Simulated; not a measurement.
Results of r²SCAN (plane waves, PAW) for cubic perovskite BaSnO₃.

Run with plane-wave cutoff 600 eV, 6×6×6 k mesh, scalar-relativistic PAW data made under PBE.

Computed at the level's own relaxed cell.

Hill averages of the elastic tensor: K = 158.2 GPa, G = 102.5 GPa. Volume 14.102 Å³/atom, mean atomic mass 60.807 u.

**Question.** Work out the density, the sound velocities of a polycrystal and the elastic Debye temperature at this level.

**Answer.** ρ = 1.66054 × 60.807/14.102 = 7.160 g/cm³. v_l = √[(K + 4G/3)/ρ] = 6.417 km/s and v_t = √(G/ρ) = 3.784 km/s. The mean follows from 3/v_m³ = 1/v_l³ + 2/v_t³: v_m = 4.193 km/s. Θ_D = (ħ/k_B) v_m (6π²/V)^(1/3) = 76.38 K Å s/km × 4.193 × 1.6133 Å⁻¹ = 517 K, counting all atoms of the cell.

Note: the relaxation could not lower the start's symmetry, so the cell can be a saddle point above a distorted one.
